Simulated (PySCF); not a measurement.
Do core-level shifts follow atomic charges?

Compound: β–propiolactone, C3H4O2.
Numbering: `[O:1]=[C:2]1[CH2:3][CH2:4][O:5]1`

Geometry (PBE0-D3(BJ)/def2-SVP, Å), atoms numbered from 1 in this order:
```xyz
9
C3H4O2 angstrom
O      1.9338   -0.6767   -1.1472
C      0.9104   -0.4493   -0.5948
C      0.2751    0.7008    0.1741
C     -0.9010   -0.2679    0.2871
O     -0.1681   -1.2669   -0.4577
H      0.7974    0.9584    1.1057
H      0.1153    1.6086   -0.4236
H     -1.8209    0.0203   -0.2414
H     -1.1421   -0.6272    1.2978
```

Binding energies: delta-SCF UKS SCAN, pcX-2 on the ionised atom, pcseg-1 elsewhere, spin-free X2C (PySCF 2.14.0). Charges: PBE0/pcSseg-1 ground-state density, for the ionised atom.

| atom | environment | C 1s (eV) | Mulliken (e) | IAO (e) | Hirshfeld (e) | ESP (e) |
| --- | --- | --- | --- | --- | --- | --- |
| C3 | sp3 carbon next to a carbonyl | 291.88 | -0.369 | -0.357 | -0.075 | -0.613 |
| C4 | sp3 carbon bound to oxygen | 293.10 | +0.068 | -0.054 | +0.014 | +0.312 |
| C2 | ester carbonyl carbon | 294.89 | +0.464 | +0.538 | +0.206 | +0.838 |

Question: Give the correlation coefficient and slope of binding energy on charge for each scheme.

Answer: IAO: r = 1.00, slope 3.3 eV per e; Hirshfeld: r = 1.00, slope 10.5 eV per e; Mulliken: r = 0.99, slope 3.6 eV per e; ESP: r = 0.96, slope 2.0 eV per e. On 3 points no scheme stands out.

Question: The point-charge model writes a binding energy as kq + V + constant, with V the potential of the other atoms' charges at the site. What does it give with the IAO charges?

Answer: V = Σ 14.40 eV Å × q/r over all other atoms: +6.20 eV at C3, +1.18 eV at C4, -8.78 eV at C2. Fitting binding energy − V to q gives k = 20.1 eV per e and leaves an rms residual of 0.08 eV, against 0.09 eV for the fit on q alone. The model has no term for differences in relaxation between sites.

Isolated species at its PBE0-D3(BJ)/def2-SVP geometry, gas phase.

Time and hardware: of two timed runs behind this (inputs of 9 atoms), the shorter took 9.1 s of wall time and the longer 33 s, on one thread (processor not recorded). For example: PBE0/pcSseg-1 NMR shielding, 9.1 s.
